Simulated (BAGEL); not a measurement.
**PBE0/6-31G(d) (density fitting with cc-pvqz-jkfit, spherical functions) run of C5H10O (cyclopentanol)**

Aim: the energy change on altering one bond length of C5H10O (cyclopentanol) at PBE0/6-31G* (density fitting with cc-pvqz-jkfit, spherical functions), from 2 runs. 

Program for the calculation: BAGEL 1.2.2.

1 further run of the same task is left out (set aside as unsound or not needed).

**1. The molecule**

C5H10O: 16 atoms, total charge 0, spin state singlet. As SMILES, `OC1CCCC1`. The shape is that of a PBE0-D4/def2-TZVP optimisation. This is one conformer, not always the lowest.

Bond lengths: O1–C2 1.419 Å, C2–C3 1.539 Å, C3–C4 1.544 Å, C4–C5 1.532 Å, C2–C6 1.526 Å, C5–C6 1.525 Å, O1–H7 0.961 Å, C2–H8 1.091 Å, C3–H9 1.092 Å, C3–H10 1.092 Å, C4–H11 1.092 Å, C4–H12 1.093 Å, C5–H13 1.097 Å, C5–H14 1.091 Å, C6–H15 1.096 Å, C6–H16 1.091 Å. Some angles: O1–C2–C3 112.4°, O1–C2–C6 111.9°, C3–C2–C6 104.0°, C2–C3–C4 106.5°, C3–C4–C5 105.4°, C4–C5–C6 103.2°, C2–C6–C5 103.3°, O1–C2–H8 104.4°, C3–C2–H8 112.1°, C6–C2–H8 112.3°.

**2. The energy at PBE0/6-31G(d) (density fitting with cc-pvqz-jkfit, spherical functions)**

Contents of job.json:

```json
{ "bagel": [

{
  "title": "molecule",
  "basis": "6-31gs.json",
  "df_basis": "cc-pvqz-jkfit",
  "angstrom": "true",
  "geometry": [
    { "atom": "O", "xyz": [       0.395280,       2.037580,       0.510240 ] },
    { "atom": "C", "xyz": [       0.339420,       0.684520,       0.932600 ] },
    { "atom": "C", "xyz": [       1.267900,      -0.226220,       0.110430 ] },
    { "atom": "C", "xyz": [       0.367510,      -0.975980,      -0.894860 ] },
    { "atom": "C", "xyz": [      -1.024560,      -0.356480,      -0.734960 ] },
    { "atom": "C", "xyz": [      -1.046780,       0.080720,       0.725460 ] },
    { "atom": "H", "xyz": [       0.157330,       2.074940,      -0.420280 ] },
    { "atom": "H", "xyz": [       0.623740,       0.716690,       1.985710 ] },
    { "atom": "H", "xyz": [       2.030600,       0.385540,      -0.375750 ] },
    { "atom": "H", "xyz": [       1.796190,      -0.926660,       0.761020 ] },
    { "atom": "H", "xyz": [       0.737580,      -0.915300,      -1.920000 ] },
    { "atom": "H", "xyz": [       0.324400,      -2.038130,      -0.639810 ] },
    { "atom": "H", "xyz": [      -1.139870,       0.513970,      -1.392260 ] },
    { "atom": "H", "xyz": [      -1.830240,      -1.045770,      -0.993960 ] },
    { "atom": "H", "xyz": [      -1.160320,      -0.798390,       1.369600 ] },
    { "atom": "H", "xyz": [      -1.838180,       0.788950,       0.976830 ] }
  ]
},

{ "title": "ks", "xc_func": "pbe0" },

{ "title": "print", "file": "orbitals.molden", "orbitals": "true" }

]}
```

The basis set 6-31G* is read from a file made from the Basis Set Exchange's data (not shown).

Launch:

```bash
$ BAGEL_NUM_THREADS=1 BAGEL job.json > job.out
```

The log of the run:

```text
* using 1 threads per process

  ===============================================================
  ===============================================================

  *** Geometry ***

  { "atom" : "O", "xyz" : [      0.746971,      3.850468,      0.964214 ] },
  { "atom" : "C", "xyz" : [      0.641411,      1.293555,      1.762359 ] },
  { "atom" : "C", "xyz" : [      2.395984,     -0.427494,      0.208682 ] },
  { "atom" : "C", "xyz" : [      0.694493,     -1.844335,     -1.691040 ] },
  { "atom" : "C", "xyz" : [     -1.936138,     -0.673650,     -1.388873 ] },
  { "atom" : "C", "xyz" : [     -1.978128,      0.152539,      1.370921 ] },
  { "atom" : "H", "xyz" : [      0.297311,      3.921068,     -0.794214 ] },
  { "atom" : "H", "xyz" : [      1.178698,      1.354348,      3.752448 ] },
  { "atom" : "H", "xyz" : [      3.837278,      0.728565,     -0.710065 ] },
  { "atom" : "H", "xyz" : [      3.394307,     -1.751134,      1.438119 ] },
  { "atom" : "H", "xyz" : [      1.393824,     -1.729666,     -3.628274 ] },
  { "atom" : "H", "xyz" : [      0.613027,     -3.851508,     -1.209066 ] },
  { "atom" : "H", "xyz" : [     -2.154042,      0.971263,     -2.630990 ] },
  { "atom" : "H", "xyz" : [     -3.458652,     -1.976219,     -1.878312 ] },
  { "atom" : "H", "xyz" : [     -2.192687,     -1.508738,      2.588169 ] },
  { "atom" : "H", "xyz" : [     -3.473657,      1.490899,      1.845941 ] },

  Number of auxiliary basis functions:     1146

  Since a DF basis is specified, we compute 2- and 3-index integrals:
    o Being stored without compression. Storage requirement is 0.099 GB

  Number of basis functions:      104
  Number of electrons      :       48

    * METHOD: MOLECULE                             2.04

  *** Kohn-Sham DFT ***

    * Removing 36676 points whose weight is below 1.00e-10
    * Grid points: 201820

  === Nuclear Repulsion ===
   258.0958461840

       - DIIS with orbital gradients will be used.

  === KS iteration (pbe0 / 6-31gs.json) ===
      0       -223.72935476          0.15694674           1.09
      1       -197.69002494          0.12897125           1.11
      2       -167.17233386          0.22683262           1.10
      3       -234.05619650          0.15407114           1.14
      4       -258.37870687          0.09492134           1.15
      5       -259.06212915          0.11979592           1.11
      6       -263.15017975          0.09997733           1.14
      7       -195.06529939          0.17703918           1.11
      8       -270.90174915          0.02657406           1.12
      9       -271.21198337          0.01832771           1.15
     10       -271.43637165          0.00323171           1.13
     11       -271.44324717          0.00121128           1.13
     12       -271.44420278          0.00036403           1.15
     13       -271.44429107          0.00008524           1.11
     14       -271.44429634          0.00000843           1.13
     15       -271.44429639          0.00000354           1.13
     16       -271.44429639          0.00000106           1.12
     17       -271.44429639          0.00000013           1.16
     18       -271.44429639          0.00000005           1.14
     19       -271.44429639          0.00000002           1.14
     20       -271.44429639          0.00000001           1.14
    * SCF iteration converged.

    * Permanent dipole moment:
           (    0.165866,     0.541600,     0.393175) a.u.

    * METHOD: KS                                  25.72

    * METHOD: PRINT                                0.03

  ===============================================================
```

Run time: 28 s. Hardware: 1 thread of Arm Neoverse V1, shared host; peak memory 0.96 GiB.

**3. The distorted shape at the same level**

Contents of dft.json:

```json
{ "bagel" : [

{
  "title" : "molecule",
  "basis" : "6-31gs.json",
  "df_basis" : "cc-pvqz-jkfit",
  "angstrom" : "true",
  "geometry" : [
    { "atom" : "O", "xyz" : [    0.514259,    2.018899,    0.975517 ] },
    { "atom" : "C", "xyz" : [    0.458399,    0.665839,    1.397877 ] },
    { "atom" : "C", "xyz" : [    1.386879,   -0.244901,    0.575707 ] },
    { "atom" : "C", "xyz" : [    0.486489,   -0.994661,   -0.429583 ] },
    { "atom" : "C", "xyz" : [   -0.905581,   -0.375161,   -0.269683 ] },
    { "atom" : "C", "xyz" : [   -0.927801,    0.062039,    1.190737 ] },
    { "atom" : "H", "xyz" : [    0.157330,    2.074940,   -0.420280 ] },
    { "atom" : "H", "xyz" : [    0.742719,    0.698009,    2.450987 ] },
    { "atom" : "H", "xyz" : [    2.149579,    0.366859,    0.089527 ] },
    { "atom" : "H", "xyz" : [    1.915169,   -0.945341,    1.226297 ] },
    { "atom" : "H", "xyz" : [    0.856559,   -0.933981,   -1.454723 ] },
    { "atom" : "H", "xyz" : [    0.443379,   -2.056811,   -0.174533 ] },
    { "atom" : "H", "xyz" : [   -1.020891,    0.495289,   -0.926983 ] },
    { "atom" : "H", "xyz" : [   -1.711261,   -1.064451,   -0.528683 ] },
    { "atom" : "H", "xyz" : [   -1.041341,   -0.817071,    1.834877 ] },
    { "atom" : "H", "xyz" : [   -1.719201,    0.770269,    1.442107 ] }
  ]
},
{
  "title" : "ks",
  "xc_func" : "pbe0"
},
{
  "title" : "print",
  "file" : "orbitals.molden",
  "orbitals" : "true"
}

]}
```

The basis set 6-31G* is read from a file made from the Basis Set Exchange's data (not shown).

Launch:

```bash
$ BAGEL_NUM_THREADS=1 BAGEL dft.json > dft.out
```

The log of the run:

```text
* using 1 threads per process

  ===============================================================
  ===============================================================

  *** Geometry ***

  { "atom" : "O", "xyz" : [      0.971809,      3.815166,      1.843460 ] },
  { "atom" : "C", "xyz" : [      0.866249,      1.258253,      2.641605 ] },
  { "atom" : "C", "xyz" : [      2.620821,     -0.462796,      1.087929 ] },
  { "atom" : "C", "xyz" : [      0.919331,     -1.879637,     -0.811794 ] },
  { "atom" : "C", "xyz" : [     -1.711300,     -0.708952,     -0.509627 ] },
  { "atom" : "C", "xyz" : [     -1.753290,      0.117237,      2.250167 ] },
  { "atom" : "H", "xyz" : [      0.297311,      3.921068,     -0.794214 ] },
  { "atom" : "H", "xyz" : [      1.403535,      1.319046,      4.631694 ] },
  { "atom" : "H", "xyz" : [      4.062116,      0.693263,      0.169182 ] },
  { "atom" : "H", "xyz" : [      3.619145,     -1.786436,      2.317365 ] },
  { "atom" : "H", "xyz" : [      1.618662,     -1.764968,     -2.749028 ] },
  { "atom" : "H", "xyz" : [      0.837865,     -3.886809,     -0.329820 ] },
  { "atom" : "H", "xyz" : [     -1.929204,      0.935961,     -1.751744 ] },
  { "atom" : "H", "xyz" : [     -3.233815,     -2.011521,     -0.999066 ] },
  { "atom" : "H", "xyz" : [     -1.967849,     -1.544040,      3.467415 ] },
  { "atom" : "H", "xyz" : [     -3.248819,      1.455597,      2.725187 ] },

  Number of auxiliary basis functions:     1146

  Since a DF basis is specified, we compute 2- and 3-index integrals:
    o Being stored without compression. Storage requirement is 0.099 GB

  Number of basis functions:      104
  Number of electrons      :       48

    * METHOD: MOLECULE                             2.06

  *** Kohn-Sham DFT ***

    * Removing 36166 points whose weight is below 1.00e-10
    * Grid points: 202330

  === Nuclear Repulsion ===
   256.1822739233

       - DIIS with orbital gradients will be used.

  === KS iteration (pbe0 / 6-31gs.json) ===
      0       -223.18656974          0.15537989           1.14
      1       -200.98617258          0.13178546           1.11
      2       -171.63943707          0.24809571           1.10
      3       -232.95759708          0.15676820           1.14
      4       -258.56071335          0.09494700           1.12
      5       -262.42353360          0.10467905           1.12
      6       -262.89888287          0.08489560           1.13
      7       -210.91024873          0.17032551           1.12
      8       -271.01853396          0.02236359           1.12
      9       -271.07436894          0.02031543           1.14
     10       -271.30821727          0.00849627           1.13
     11       -271.35628343          0.00295811           1.15
     12       -271.36270797          0.00064587           1.13
     13       -271.36299829          0.00018299           1.14
     14       -271.36302348          0.00002701           1.15
     15       -271.36302374          0.00001984           1.11
     16       -271.36302399          0.00000525           1.14
     17       -271.36302401          0.00000133           1.15
     18       -271.36302401          0.00000165           1.12
     19       -271.36302401          0.00000028           1.12
     20       -271.36302401          0.00000009           1.16
     21       -271.36302401          0.00000003           1.14
     22       -271.36302401          0.00000001           1.14
     23       -271.36302401          0.00000001           1.09
    * SCF iteration converged.

    * Permanent dipole moment:
           (    0.166899,     0.596270,     0.357336) a.u.

    * METHOD: KS                                  29.16

    * METHOD: PRINT                                0.03

  ===============================================================
```

Run time: 32 s. Hardware: 1 thread of Arm Neoverse V1, shared host; peak memory 0.96 GiB.

**4. What came out**

At PBE0/6-31G* (density fitting with cc-pvqz-jkfit, spherical functions):

```
                                                         quantity          value
                                        first shape: total energy  -271.44430 Eh
                                       first shape: dipole moment         1.75 D
                                         first shape: HOMO energy       -7.22 eV
                                         first shape: LUMO energy        2.11 eV
                                       first shape: HOMO–LUMO gap        9.34 eV
                                    distorted shape: total energy  -271.36302 Eh
                                   distorted shape: dipole moment         1.82 D
                                     distorted shape: HOMO energy       -7.05 eV
                                     distorted shape: LUMO energy       -1.14 eV
                                   distorted shape: HOMO–LUMO gap        5.91 eV
energy change with the O1–H7 bond stretched from 0.961 to 1.442 Å       2.212 eV
```

With the O1–H7 bond stretched from 0.961 to 1.442 Å the energy rises by 2.21 eV (213 kJ/mol). The first shape isn't relaxed at this level, so the change isn't measured from a minimum.
